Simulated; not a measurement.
`CCNC=S` + H₂ → `C=S` + `CCN`  (hydrogenolysis of a C–N bond)

Program: an electronic-structure code. Geometries: PBE0-D4/def2-TZVP. ΔE: electronic, gas phase. CCSD(T)/CBS adds triple-zeta CCSD(T) − MP2 to the extrapolated MP2 energy (def2 sets, frozen cores). This one scheme is used for every species. Functionals use def2-TZVPP. B3LYP here is the variant with VWN-RPA as its local correlation; programs differ in this. Each species was taken in one conformer, which may not be the lowest.

`CCNC=S`:

Z-matrix (Å, degrees):
```
C
C 1 1.518
H 1 1.093 2 111.1
H 1 1.092 2 110.9 3 120.2
H 1 1.092 2 110.4 3 -119.5
N 2 1.445 1 112.7 3 -59.6
H 2 1.092 1 110.6 3 -179.6
H 2 1.095 1 110.3 3 62.5
C 6 1.331 2 125.4 1 -110.8
H 6 1.011 2 118.6 1 65.6
S 9 1.636 6 126.2 2 177.7
H 9 1.093 6 112.6 2 -2.5
```

H₂:

```xyz
2

H    -0.077    0.307   -0.197
H     0.077   -0.307    0.197
```

`C=S`:

Z-matrix (Å, degrees):
```
C
S 1 1.599
H 1 1.090 2 122.2
H 1 1.090 2 122.2 3 -180.0
```

`CCN`:

Z-matrix (Å, degrees):
```
C
C 1 1.521
H 1 1.094 2 110.9
H 1 1.094 2 111.5 3 120.1
H 1 1.094 2 110.9 3 -119.7
N 2 1.454 1 115.8 3 59.8
H 2 1.095 1 109.6 3 -178.0
H 2 1.095 1 109.6 3 -62.3
H 6 1.013 2 110.3 1 -58.7
H 6 1.013 2 110.3 1 58.7
```

CCSD(T)/CBS gives +5.7 kcal/mol.

Question: Another level gave +2.5 kcal/mol. Which?
A. CCSD(T)/def2-TZVPP
B. HF/def2-TZVPP
C. MP2/def2-TZVPP
D. B3LYP-D4/def2-TZVPP

Answer: B. HF/def2-TZVPP 2.5, B3LYP-D4 9.6, MP2/def2-TZVPP 8.1, CCSD(T)/def2-TZVPP 5.1 kcal/mol.

Largest T1 diagnostic among the species: 0.016.

In def2-TZVPP, CCSD(T) changes the Hartree–Fock value by +2.7 kcal/mol (the triples alone add +1.5 kcal/mol) and MP2 changes it by +5.7 kcal/mol. From PBE to PBE0 (25 % exact exchange), in def2-TZVPP and without D4, ΔE moves by −1.6 kcal/mol.

CCSD(T)/CBS has its own doubt, a few kJ/mol and more with outer-core shells, so smaller differences from it don't rank the levels.

Wall-clock times of runs on species here (2 to 12 atoms): PBE0-D4/def2-TZVPP single point (4 runs), 0.05 to 3.1 s each on 2 to 4 threads; B3LYP-D4/def2-TZVPP single point (4 runs), 0.1 to 4.8 s each on 2 to 4 threads; PBE0-D4/def2-TZVP relaxation (4 runs), 0.15 to 40 s each on 2 to 4 threads; CCSD(T)/def2-TZVPP single point (4 runs), 0.1 s to 3.3 min each on 2 to 4 threads; PBE0-D4/def2-TZVP vibrational analysis (3 runs), 0.15 to 47 s each on 2 threads. The processor was Arm Neoverse V1 (where recorded). Some hosts were shared, so the times are rough. The program was a development build.
